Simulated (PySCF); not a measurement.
**SiO2 (silicon dioxide molecule): levels of theory compared**

Wanted: a comparison of 4 runs (HF/3-21G, BHLYP/cc-pVTZ, M06-L/cc-pVTZ, wB97X/cc-pVTZ) of SiO2 (silicon dioxide molecule). The job is set up through a Python script.

Program for the calculation: PySCF 2.14.0.

4 further runs of the same task are left out: 4 set aside as unsound or not needed.

## (1) The structure to begin with

The species is SiO2 (3 atoms), meant as a singlet with charge 0. SMILES: `O=[Si]=O`. One bond was lengthened or shortened from a relaxed shape.

Bond lengths: O1–Si2 1.938 Å, Si2–O3 1.491 Å. Angles: O1–Si2–O3 179.9°.

## (2) The energy at HF/3-21G (run 1)

File mol.xyz:

```xyz
3

O      0.898801     1.582314     0.667897
Si    -0.000730     0.000440    -0.000160
O     -0.690510    -1.217740    -0.513580
```

File input.py:

```python
from pyscf import gto

molecule = gto.Mole()
molecule.atom = 'mol.xyz'
molecule.charge = 0
molecule.verbose = 4
molecule.max_memory = 1860
molecule.basis = '3-21g'
molecule.build()

mf = molecule.RHF()
mf.conv_tol = 1e-10
mf.kernel()
if not mf.converged:
    mf = mf.newton().run(mf.mo_coeff, mf.mo_occ)

etot = mf.e_tot
print('E(%s) = %.9f' % ('HF', etot))
```

Command:

```
$ OMP_NUM_THREADS=1 python input.py
```

Output:

```text
PySCF version 2.14.0

[... 61 lines left out ...]
converged SCF energy = -436.162662296677
E(HF) = -436.162662297
```

Run time: 0.6 s. Hardware: 1 thread of Arm Neoverse V2, shared host; peak memory 0.12 GiB.

## (3) A single-point energy at BHLYP/cc-pVTZ (run 2)

File calc.py:

```python
from pyscf import gto, dft

mol = gto.M(
    atom='O 0.898801 1.582314 0.667897; Si -0.000730 0.000440 -0.000160; O -0.690510 -1.217740 -0.513580',
    basis='cc-pvtz',
    max_memory=1860,
    verbose=3,
    spin=0,
    charge=0,
)

calc0 = dft.RKS(mol)
calc0.xc = 'bhandhlyp'
calc0.grids.level = 5
calc0.conv_tol = 1e-10
calc0.kernel()
if not calc0.converged:
    calc0 = calc0.newton().run(calc0.mo_coeff, calc0.mo_occ)

e_final = calc0.e_tot
print('E(%s) = %.9f' % ('BHLYP', e_final))
```

Command:

```
$ OMP_NUM_THREADS=1 python calc.py
```

Output:

```text
converged SCF energy = -439.833277929285
E(BHLYP) = -439.833277929
```

It took 9.9 s on 1 thread of Arm Neoverse V2, shared host; peak memory 0.45 GiB.

Run 3 isn't shown in full; the table further down has it.

## (4) A single-point energy at wB97X/cc-pVTZ (run 4)

File input.py:

```python
from pyscf import gto, dft

mol = gto.M(
    atom='''
O      1.698488     2.990140     1.262142
Si    -0.001380     0.000831    -0.000302
O     -1.304875    -2.301195    -0.970526
''',
    unit='bohr',
    verbose=3,
    charge=0,
    basis='cc-pvtz',
    spin=0,
    max_memory=1860,
)

mf = dft.RKS(mol)
mf.xc = 'wb97x'
mf.conv_tol = 1e-10
mf.grids.level = 5
mf.kernel()
if not mf.converged:
    mf = mf.newton().run(mf.mo_coeff, mf.mo_occ)

etot = mf.e_tot
print('E(%s) = %.9f' % ('WB97X', etot))
```

Command:

```
$ OMP_NUM_THREADS=1 python input.py
```

Output:

```text
converged SCF energy = -439.866438453256
E(WB97X) = -439.866438453
```

It took 16 s on 1 thread of Arm Neoverse V2, shared host; peak memory 0.46 GiB.

## (5) The series

| run | level | integration grid | energy (Eh) | dipole moment (D) | HOMO energy (eV) | LUMO energy (eV) | wall time |
| --- | --- | --- | --- | --- | --- | --- | --- |
| 1 | HF/3-21G | – | -436.162662 | 0.21 | -12.61 | 0.95 | 0.6 s |
| 2 | BHLYP/cc-pVTZ | 5 | -439.833278 | 0.76 | -10.47 | -3.25 | 9.9 s |
| 3 | M06-L/cc-pVTZ | 5 | -439.893800 | 0.94 | -7.40 | -4.95 | 21 s |
| 4 | wB97X/cc-pVTZ | 5 | -439.866438 | 0.92 | -11.28 | -2.15 | 16 s |

## (6) Results

| quantity | value |
| --- | --- |
| run 4: total energy | -439.86644 Eh |
| run 4: dipole moment | 0.92 D |
| run 4: HOMO energy | -11.28 eV |
| run 4: LUMO energy | -2.15 eV |
| run 4: HOMO–LUMO gap | 9.13 eV |

**Reading.** The dipole moment (its size) runs from 0.21 D (HF/3-21G) to 0.94 D (M06-L/cc-pVTZ). The two ends differ in method and basis. The two dipoles point in opposite directions. The HOMO–LUMO gap runs from 2.45 eV (M06-L/cc-pVTZ) to 13.56 eV (HF/3-21G). Totals of different functionals can't be ranked against each other. All runs together took 48 s, the longest 21 s.
